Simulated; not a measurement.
# Relative stability

The two ends of one reaction step of C$_{2}$H$_{5}$ClF (charge -1), closed shell (PBE0-D4/def2-TZVPD).

A:

F1  (-0.761, -1.832, 0.561)
C2  (-0.269, -0.509, 0.545)
C3  (0.088, -0.096, -0.850)
Cl4  (0.844, 2.714, 1.127)
H5  (0.598, -0.471, 1.207)
H6  (-1.041, 0.135, 0.967)
H7  (0.867, -0.743, -1.265)
H8  (0.461, 0.932, -0.787)
H9  (-0.786, -0.129, -1.506)
(Å)

B:

F1  (-1.351, -2.298, -0.350)
C2  (0.173, 0.395, 0.720)
C3  (0.080, 0.026, -0.718)
Cl4  (1.087, 1.963, 1.051)
H5  (0.706, -0.354, 1.302)
H6  (-0.806, 0.556, 1.166)
H7  (1.071, -0.125, -1.157)
H8  (-0.450, 0.790, -1.294)
H9  (-0.509, -0.953, -0.719)
(Å)

Basis: def2-TZVPPD; cores frozen in the correlated methods. B3LYP uses VWN-RPA correlation.

**Question.** Which structure is lower at CCSD(T), and by how much? (To be estimated.)

**Answer.** The calculation gives: A, by 1.165 eV (electronic energy, against the other). By their contacts, A is a complex of C₂H₅F ([CH3][CH2][F]) + Cl, total charge -1 and B is a complex of C₂H₅Cl ([CH3][CH2][Cl]) + F, total charge -1.

All methods give the same order:

```csv
method,E(B) − E(A) (eV)
SPW92,0.913
PBE-D4,0.918
BLYP-D4,0.947
r2SCAN-D4,1.122
B97M-V,1.238
PBE0-D4,1.129
B3LYP-D4,1.121
r2SCAN0-D4,1.251
BHLYP-D4,1.343
CAM-B3LYP-D4,1.186
wB97X-V,1.199
wB97M-V,1.203
B2PLYP,1.126
PBE-QIDH,1.192
RPA on PBE,1.132
HF,1.738
MP2,1.066
CCSD,1.261
CCSD(T),1.165
```

The T1 diagnostic stays at or below 0.014.

Labels in which every atom is bracketed show which atoms are joined, not bond orders.

For scale, one of the runs: CCSD(T)/def2-TZVPPD, 250 basis functions, launched by `dft run in.yaml --threads 4 --pin off --events-out ev --progress --plain --max-ram 9574MiB`. The run took 79 s on 4 CPU threads of a Oxide Virtual Turin-like (shared host), with 5.4 GiB of host memory at its peak.
